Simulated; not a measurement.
Input (FCI/STO-3G):

Input:
```yaml
crystal:
  periodic: [false, false, false]
  atoms:
    - {symbol: C, position_ang: [-0.11297246, -0.82618696, -0.93497238]}
    - {symbol: S, position_ang: [-0.00494597, -0.01071399, 0.86956393]}
    - {symbol: C, position_ang: [-0.02158301, 0.64831402, -0.84621075]}
    - {symbol: H, position_ang: [0.92219812, -1.19358984, -1.06328472]}
    - {symbol: H, position_ang: [0.88672315, 1.20370038, -1.10909744]}
    - {symbol: H, position_ang: [-0.92245285, 1.22855104, -1.05354184]}
basis:
  gaussian:
    orbitals: STO-3G
total_charge: -1
magnetization: {spin_polarized: false}
correlation: {method: fci, electrons: outside_noble_gas}
```

From its output:

```
integrals: 0.00 GiB planned
399 factors; integrals over basis functions are off by at most 3.8e-8 eV
mean field: 0.06 GiB planned
mean field evaluation 1: about -12772.0162 eV, gradient 2.3e1 eV
mean field evaluation 2: about -12772.1399 eV, gradient 2.3e1 eV
mean field evaluation 4: about -12774.3140 eV, gradient 1.7e0 eV
mean field evaluation 8: about -12774.3360 eV, gradient 4.7e-2 eV
mean field -12774.33601480 eV, -469.4481897878 hartree, gradient 1.9e-6 eV, S^2 0.000000; 0 other end points of the search recorded, 0 dependent functions left out
7 core orbitals not correlated
reference -12774.33601480 eV, -469.4481897878 hartree; 9, 9 occupied and 6, 6 virtual orbitals, 399 factors
configuration interaction: 2.20 GiB planned
Unfinished report: …
Error: with vectors over 25050025 determinants and the model space of their search the run needs 2.47 GiB of the host's memory, and 2.13 GiB are given
```

The program stopped with an error.
